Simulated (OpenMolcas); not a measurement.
**HCN (hydrogen cyanide): a chain of runs**

Aim: the energy (HF/STO-3G), then a single-point energy (CASSCF(2,2)/STO-3G), then the energy (CASPT2(2,2)/STO-3G), then a single-point energy (SC-NEVPT2(2,2)/STO-3G), then the energy (MRCI(2,2)/STO-3G) of HCN (hydrogen cyanide). 

The results are computed with OpenMolcas 26.06.

1 further run of the same task is left out (set aside as unsound or not needed).

## 1. Starting point

The species is HCN (3 atoms), meant as a singlet with charge 0. As SMILES, `C#N`. Geometry: relaxed at PBE0-D4/def2-TZVP.

Bond lengths: C1–N2 1.146 Å, C1–H3 1.069 Å. Angles: N2–C1–H3 180.0°.

## 2. The energy at HF/STO-3G (run 1)

step1.inp reads:

```
&gateway
baslib=$CurrDir
coord
3
angstrom
C       -0.005600      -0.024400      -0.005600
N        0.252000       1.061000       0.255200
H       -0.246400      -1.036600      -0.249500
basis=STO-3G
group=NoSym
&seward
&scf
prorbitals=1 1
```

The basis set STO-3G is read from a file made from the Basis Set Exchange's data (not shown).

Started as:

```console
export MOLCAS_MEM=1860
pymolcas step1.inp > step1.log
```

The program printed:

```text
--- Start Module: gateway ---
[...]
--- Stop Module: gateway /rc=_RC_ALL_IS_WELL_ ---
--- Start Module: seward ---
[...]
      Basis functions           11
--- Stop Module: seward /rc=_RC_ALL_IS_WELL_ ---
--- Start Module: scf ---
[...]
       Convergence after   9 Iterations
[...]
::    Total SCF energy                                -91.6750380199
[...]
      Total spin, S                                     0.0000000000
[...]
      Total electronic charge=   14.000000
      Total            charge=   -0.000000
[...]
      Dipole Moment (debye):
      Origin of the operator (angstrom)=    0.1190    0.5005    0.1205
                   X= -5.5284E-01               Y= -2.3270E+00               Z= -5.5981E-01           Total=  2.4564E+00
      Quadrupole Moment (debye*angstrom):
[...]
--- Stop Module: scf /rc=_RC_ALL_IS_WELL_ ---
[...]
```

Run time: 1.6 s. Hardware: 1 thread of Arm Neoverse V1, shared host; peak memory 0.37 GiB.

## 3. A single-point energy at CASSCF(2,2)/STO-3G (run 2)

step2.input reads:

```
* CHN CASSCF
>>> EXPORT MOLCAS_PRINT=2

&GATEWAY
  BasLib=$CurrDir
  Coord
  3
  angstrom
  C       -0.005600      -0.024400      -0.005600
  N        0.252000       1.061000       0.255200
  H       -0.246400      -1.036600      -0.249500
  Basis=STO-3G
  Group=NoSym

&SEWARD

&RASSCF
  FileOrb=$CurrDir/step1.ScfOrb
  Spin=1
  Nactel=2 0 0
  Inactive=6
  Ras2=2
  OrbListing=Nothing
  OrbAppear=Compact
```

The basis set STO-3G is read from a file made from the Basis Set Exchange's data (not shown).

Started as:

```console
export MOLCAS_MEM=1860
pymolcas step2.input > step2.log
```

The program printed:

```text
--- Start Module: gateway ---
[...]
--- Stop Module: gateway /rc=_RC_ALL_IS_WELL_ ---
--- Start Module: seward ---
[...]
      Basis functions           11
--- Stop Module: seward /rc=_RC_ALL_IS_WELL_ ---
--- Start Module: rasscf ---
[...]
      Number of active orbitals                  2
[...]
      Spin quantum number                      0.0
[...]
      Active orbitals                            2
[...]
      Number of CSFs                             3
[...]
      Number of root(s) required                 1
[...]
      Convergence after 10 iterations
[...]
      printout of CI-coefficients larger than  0.05 for root  1
      energy=     -91.709395
      conf/sym  11     Coeff  Weight
             1  20   0.98124 0.96284
             3  02  -0.19277 0.03716
      Natural orbitals and occupation numbers for root  1
      sym 1:   1.925678   0.074322
      ************************************************************************************************************************
      *                                                    Final results                                                     *
[...]
::    RASSCF root number  1 Total energy:    -91.70939548
[...]
      Total electronic charge=   14.000000
      Total            charge=   -0.000000
[...]
      Dipole Moment (debye):
      Origin of the operator (angstrom)=    0.1190    0.5005    0.1205
                   X= -5.4605E-01               Y= -2.2984E+00               Z= -5.5295E-01           Total=  2.4262E+00
      Quadrupole Moment (debye*angstrom):
[...]
--- Stop Module: rasscf /rc=_RC_ALL_IS_WELL_ ---
[...]
```

Run time: 1.7 s. Hardware: 1 thread of Arm Neoverse V1, shared host; peak memory 0.37 GiB.

## 4. The energy at CASPT2(2,2)/STO-3G (run 3)

step3.input reads:

```
&GATEWAY
BasLib=$CurrDir
Coord
3
angstrom
C       -0.005600      -0.024400      -0.005600
N        0.252000       1.061000       0.255200
H       -0.246400      -1.036600      -0.249500
Basis=STO-3G
Group=NoSym
&SEWARD
&RASSCF
FileOrb=$CurrDir/step2.RasOrb
Spin=1
Nactel=2 0 0
Inactive=6
Ras2=2
OrbListing=Nothing
OrbAppear=Compact
&CASPT2
Imaginary=0.1
Frozen=2
```

The basis set STO-3G is read from a file made from the Basis Set Exchange's data (not shown).

Started as:

```console
export MOLCAS_MEM=1860
pymolcas step3.input > step3.log
```

The program printed:

```text
--- Start Module: gateway ---
[...]
--- Stop Module: gateway /rc=_RC_ALL_IS_WELL_ ---
[...]
      Basis functions           11
[...]
--- Start Module: rasscf ---
[...]
      Number of active orbitals                  2
[...]
      Spin quantum number                      0.0
[...]
      Active orbitals                            2
[...]
      Number of CSFs                             3
[...]
      Number of root(s) required                 1
[...]
      Convergence after  4 iterations
[...]
      printout of CI-coefficients larger than  0.05 for root  1
      energy=     -91.709395
      conf/sym  11     Coeff  Weight
             1  20   0.98124 0.96284
             3  02  -0.19277 0.03716
      Natural orbitals and occupation numbers for root  1
      sym 1:   1.925678   0.074322
      ************************************************************************************************************************
      *                                                    Final results                                                     *
[...]
::    RASSCF root number  1 Total energy:    -91.70939549
[...]
      Total electronic charge=   14.000000
      Total            charge=   -0.000000
[...]
      Dipole Moment (debye):
      Origin of the operator (angstrom)=    0.1190    0.5005    0.1205
                   X= -5.4609E-01               Y= -2.2985E+00               Z= -5.5299E-01           Total=  2.4264E+00
      Quadrupole Moment (debye*angstrom):
[...]
--- Stop Module: rasscf /rc=_RC_ALL_IS_WELL_ ---
--- Start Module: caspt2 ---
[...]
 ###    WARNING: User changed nr of frozen orbitals.                         ###
 ###############################################################################
[...]
      E2 (Variational):          -0.1076281437
      Total energy:             -91.8170236295
[...]
      Reference weight:           0.95097
[...]
::    CASPT2 Root  1     Total energy:    -91.81702363
[...]
--- Stop Module: caspt2 /rc=_RC_ALL_IS_WELL_ ---
[...]
```

Run time: 1.7 s. Hardware: 1 thread of Arm Neoverse V1, shared host; peak memory 0.37 GiB.

## 5. A single-point energy at SC-NEVPT2(2,2)/STO-3G (run 4)

step4.input reads:

```
* CHN NEVPT2

&gateway
  baslib
  $CurrDir
  coord
  3
  angstrom
  C       -0.005600      -0.024400      -0.005600
  N        0.252000       1.061000       0.255200
  H       -0.246400      -1.036600      -0.249500
  basis
  STO-3G
  group
  NoSym

&seward

&rasscf
  fileorb
  $CurrDir/step2.RasOrb
  spin
  1
  nactel
  2 0 0
  inactive
  6
  ras2
  2
  orblisting
  Nothing
  orbappear
  Compact

&caspt2
  sc-nevpt2
  frozen
  2
```

The basis set STO-3G is read from a file made from the Basis Set Exchange's data (not shown).

Started as:

```console
export MOLCAS_MEM=1860
pymolcas step4.input > step4.log
```

The program printed:

```text
--- Start Module: gateway ---
[...]
--- Stop Module: gateway /rc=_RC_ALL_IS_WELL_ ---
[...]
      Basis functions           11
[...]
--- Start Module: rasscf ---
[...]
      Number of active orbitals                  2
[...]
      Spin quantum number                      0.0
[...]
      Active orbitals                            2
[...]
      Number of CSFs                             3
[...]
      Number of root(s) required                 1
[...]
      Convergence after  4 iterations
[...]
      printout of CI-coefficients larger than  0.05 for root  1
      energy=     -91.709395
      conf/sym  11     Coeff  Weight
             1  20   0.98124 0.96284
             3  02  -0.19277 0.03716
      Natural orbitals and occupation numbers for root  1
      sym 1:   1.925678   0.074322
      ************************************************************************************************************************
      *                                                    Final results                                                     *
[...]
::    RASSCF root number  1 Total energy:    -91.70939549
[...]
      Total electronic charge=   14.000000
      Total            charge=   -0.000000
[...]
      Dipole Moment (debye):
      Origin of the operator (angstrom)=    0.1190    0.5005    0.1205
                   X= -5.4609E-01               Y= -2.2985E+00               Z= -5.5299E-01           Total=  2.4264E+00
      Quadrupole Moment (debye*angstrom):
[...]
--- Stop Module: rasscf /rc=_RC_ALL_IS_WELL_ ---
--- Start Module: caspt2 ---
[...]
 ###    WARNING: User changed nr of frozen orbitals.                         ###
 ###############################################################################
[...]
      E2 (Variational):          -0.1132933552
[...]
      E2 (Variational):          -0.1131663525
      Total energy:             -91.8225618384
[...]
      Reference weight:           0.94480
[...]
::    SC-NEVPT2 Root  1     Total energy:    -91.82256184
[...]
--- Stop Module: caspt2 /rc=_RC_ALL_IS_WELL_ ---
[...]
```

It took 1.7 s on 1 thread of Arm Neoverse V1, shared host; peak memory 0.37 GiB.

## 6. A single-point energy at MRCI(2,2)/STO-3G (run 5)

step5.inp reads:

```
* CHN MRCI

&GATEWAY
 BasLib = $CurrDir
 Coord
 3
 angstrom
 C       -0.005600      -0.024400      -0.005600
 N        0.252000       1.061000       0.255200
 H       -0.246400      -1.036600      -0.249500
 Basis = STO-3G
 Group = NoSym

&SEWARD

&RASSCF
 FileOrb = $CurrDir/step2.RasOrb
 Spin = 1
 Nactel = 2 0 0
 Inactive = 6
 Ras2 = 2
 OrbListing = Nothing
 OrbAppear = Compact

&MOTRA
 LumOrb
 Frozen = 2

&GUGA
 Electrons = 10
 Spin = 1
 Inactive = 4
 Active = 2
 CIAll = 1

&MRCI
 SDCI
```

The basis set STO-3G is read from a file made from the Basis Set Exchange's data (not shown).

Started as:

```console
export MOLCAS_MEM=1860
pymolcas step5.inp > step5.log
```

The program printed:

```text
--- Start Module: gateway ---
[...]
--- Stop Module: gateway /rc=_RC_ALL_IS_WELL_ ---
[...]
      Basis functions           11
[...]
      Number of active orbitals                  2
[...]
      Spin quantum number                      0.0
[...]
      Active orbitals                            2
[...]
      Number of CSFs                             3
[...]
      Number of root(s) required                 1
[...]
      Convergence after  4 iterations
[...]
      printout of CI-coefficients larger than  0.05 for root  1
      energy=     -91.709395
      conf/sym  11     Coeff  Weight
             1  20   0.98124 0.96284
             3  02  -0.19277 0.03716
      Natural orbitals and occupation numbers for root  1
      sym 1:   1.925678   0.074322
      ************************************************************************************************************************
      *                                                    Final results                                                     *
[...]
::    RASSCF root number  1 Total energy:    -91.70939549
[...]
      Dipole Moment (debye):
      Origin of the operator (angstrom)=    0.1190    0.5005    0.1205
                   X= -5.4609E-01               Y= -2.2985E+00               Z= -5.5299E-01           Total=  2.4264E+00
      Quadrupole Moment (debye*angstrom):
[...]
      *** WARNING: Default frozen orbitals is overwritten by user input.
      *** Default values:   2
[...]
--- Start Module: guga ---
[...]
--- Stop Module: guga /rc=_RC_ALL_IS_WELL_ ---
--- Start Module: mrci ---
[...]
       (But an ACPF correction will be computed)
       USE THE DEFAULT ACPF G-VALUE GFAC=  0.20000000000000001
[...]
                      CI ENERGY:   -91.83194468
[...]
                ACPF CORRECTION:    -0.00717225
[...]
      Total electronic charge=   14.000000
      Total            charge=   -0.000000
[...]
     ACPF CORRECTION:     -0.00717225
[...]
  CI State   1     Total energy:    -91.83194468     QDav:     -0.00909843     QACPF:     -0.00717225
[...]
--- Stop Module: mrci /rc=_RC_ALL_IS_WELL_ ---
[...]
```

Run time: 1.8 s. Hardware: 1 thread of Arm Neoverse V1, shared host; peak memory 0.37 GiB.

## 7. Outcome

```
                                                    quantity         value
                              run 1, HF/STO-3G: total energy  -91.67504 Eh
                             run 1, HF/STO-3G: dipole moment        2.46 D
                               run 1, HF/STO-3G: HOMO energy     -12.13 eV
                               run 1, HF/STO-3G: LUMO energy       9.60 eV
                             run 1, HF/STO-3G: HOMO–LUMO gap      21.73 eV
                     run 2, CASSCF(2,2)/STO-3G: total energy  -91.70940 Eh
   run 2, CASSCF(2,2)/STO-3G: dipole moment (CASSCF density)        2.43 D
                     run 3, CASPT2(2,2)/STO-3G: total energy  -91.81702 Eh
   run 3, CASPT2(2,2)/STO-3G: dipole moment (CASSCF density)        2.43 D
                  run 4, SC-NEVPT2(2,2)/STO-3G: total energy  -91.82256 Eh
run 4, SC-NEVPT2(2,2)/STO-3G: dipole moment (CASSCF density)        2.43 D
                       run 5, MRCI(2,2)/STO-3G: total energy  -91.83194 Eh
     run 5, MRCI(2,2)/STO-3G: dipole moment (CASSCF density)        2.43 D
```

**Reading.** Mulliken charges (run 1, HF/STO-3G) run from -0.16 on N2 to +0.15 on H3. Mulliken charges (run 2, CASSCF(2,2)/STO-3G) run from -0.16 on N2 to +0.15 on H3. Mulliken charges (run 3, CASPT2(2,2)/STO-3G) of the CASSCF density run from -0.16 on N2 to +0.15 on H3.
